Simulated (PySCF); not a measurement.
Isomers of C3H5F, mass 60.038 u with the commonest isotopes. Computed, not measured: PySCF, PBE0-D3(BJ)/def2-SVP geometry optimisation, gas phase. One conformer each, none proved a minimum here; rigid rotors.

Problem. Order these by rotational constant C, largest first.
A. `C(/C)=C\F`
B. `C=C(C)F` (2-fluoropropene)
C. `[CH2:1]=[CH:2][CH2:3][F:4]` with C1–C2–C3–F4 0°
D. `FC1CC1`

Solution. D (5992 MHz), B (4962 MHz), C (4612 MHz), A (3642 MHz).

Problem. Order these by radius of gyration √(Σ m r²/M), smallest first.
A. `C/C=C/F`
B. `FC1CC1`
C. `CC(F)=C` (2-fluoropropene)
D. `[CH2:1]=[CH:2][CH2:3][F:4]` with C1–C2–C3–F4 0° (allyl fluoride)

Solution. B (1.248 Å), C (1.313 Å), D (1.361 Å), A (1.529 Å).

Problem. Order these by rotational constant B, largest first.
A. `[CH2:1]=[CH:2][CH2:3][F:4]` with C1–C2–C3–F4 0° (allyl fluoride)
B. `C=C(C)F` (2-fluoropropene)
C. `C/C=C/F`
D. `FC1CC1`

Solution. B (9108 MHz), D (6902 MHz), A (6031 MHz), C (3878 MHz).

```json
{"SMILES": "C/C=C/F", "point group": "Cs", "Ia (u·Å²)": "11.61", "Ib (u·Å²)": "130.31", "Ic (u·Å²)": "138.76", "κ": "-0.99", "μa (D)": "1.51", "μb (D)": "0.49", "μc (D)": "0.00"}
{"SMILES": "FC1CC1", "point group": "Cs", "Ia (u·Å²)": "29.34", "Ib (u·Å²)": "73.22", "Ic (u·Å²)": "84.34", "κ": "-0.84", "μa (D)": "1.45", "μb (D)": "0.00", "μc (D)": "0.64"}
{"SMILES": "C=C(C)F", "point group": "Cs", "Ia (u·Å²)": "49.53", "Ib (u·Å²)": "55.49", "Ic (u·Å²)": "101.85", "κ": "0.58", "μa (D)": "1.00", "μb (D)": "1.10", "μc (D)": "0.00"}
{"SMILES": "C=CCF", "point group": "Cs", "Ia (u·Å²)": "28.97", "Ib (u·Å²)": "83.79", "Ic (u·Å²)": "109.57", "κ": "-0.78", "μa (D)": "0.60", "μb (D)": "1.52", "μc (D)": "0.00"}
```

Cost: 4 timed runs behind this (PBE0-D3(BJ)/def2-SVP geometry optimisation; inputs of 9 atoms) took 12 to 15 s of wall time each, on one thread of Arm Neoverse V1 (where recorded). Some hosts were shared, so the times are rough.
